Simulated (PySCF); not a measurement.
Gas-phase reaction: 4 AlCH₃ + C₄H₈ (1-butene) = 2 Al₂H₆ + 4 C₂H₂ (acetylene)

Computed with PySCF and rigid-rotor harmonic-oscillator thermochemistry at 1 bar. † marks an energy on the PBE0/def2-TZVP geometry and frequencies; other levels use their own. All species are closed-shell singlets. B3LYP is the form with VWN-RPA correlation. AlCH₃, Al₂H₆: computed as isolated molecules; such fragments, hydroxides, amides, oligomers or adducts are transient or little studied in the gas.

PBE0/def2-TZVP gives ΔH°(298 K) = 528 kJ.

Problem. What do LDA/def2-TZVP†, B3LYP/def2-TZVP†, ωB97M-V/def2-TZVP† give?

Solution. LDA/def2-TZVP†: 599 kJ; B3LYP/def2-TZVP†: 434 kJ; ωB97M-V/def2-TZVP†: 469 kJ. For scale, ΔH°(298 K) is 528 kJ at this level, 469 kJ at ωB97M-V/def2-TZVP†, and runs from 379 to 599 kJ over the 18 levels computed († marks an energy on the PBE0/def2-TZVP geometry).
